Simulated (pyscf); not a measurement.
## Routes from H₃C–Zn–Cl + hydrogen (H₂)

Candidate steps break at most two bonds and form at most two, but the saddle found can join other ends than those sought, as in the multi-bond step, which changes more bonds. Each was searched with GFN2-xTB (tblite) first. PySCF, gas phase, ωB97X-D3(BJ)/def2-SVP geometries. Energies: ωB97M-D3(BJ)/def2-TZVP, kcal/mol, from the separated reactants, singlet surface; ΔG‡ with ideal gas, 1 atm, RRHO with modes under 100 cm⁻¹ raised to 100, one conformer, R ln 2 for chiral ones without a mode under 150 cm⁻¹.

```tsv
products	type	ΔE‡	ΔE	ΔG‡ 298 K	ΔG‡ 900 K	ν‡ (cm⁻¹)
CH₄ + Cl–ZnH	four-centre exchange (C–Zn, H–H broken, C–H, H–Zn formed)	47.4	-9.8	54.6	70.2	1703i
CH₄ + Cl–ZnH	multi-bond step (C–Zn, C–H, H–H broken, C–H, C–H, H–Zn formed)	99.6	-9.8	104.2	118.4	1243i
```

Plain bond fissions and candidates not yet searched are not listed, and one of them may be faster. Each barrier is that of the saddle found; lower ones may exist. Elements up to Kr have no core potential and no relativistic terms here.
